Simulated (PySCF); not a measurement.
Results of EOM-CCSD (GTH pseudopotentials, Gaussian basis, TZ basis; PySCF) for 3C-SiC.

The same calculation (at the measured cell, 10.346 Å³/atom) with different numerical settings; throughout: k mesh 2×2×2:

| run | orbitals correlated | gap over the k-points evaluated (eV) | rough time |
|---|---|---|---|
| 1 | 14 | 0.949 | 8 core-min |
| 2 | 27 | 1.012 | 80 core-min |
| 3 | 40 | ? | 8 core-h |

Question: Fill in the missing entries.

Answer: 
- 3, gap over the k-points evaluated (eV): 1.091

In the column gap over the k-points evaluated (eV) the first row differs from the last by -0.142 and the next to last by -0.079.

The last row is no converged limit: all gaps are from one 2×2×2 k mesh, with no Madelung shift and no extrapolation in mesh size. The finite-size error this leaves is larger than the changes between rows, so only the trend with the number of orbitals is of use here, not the gap itself as a value for bulk SiC.
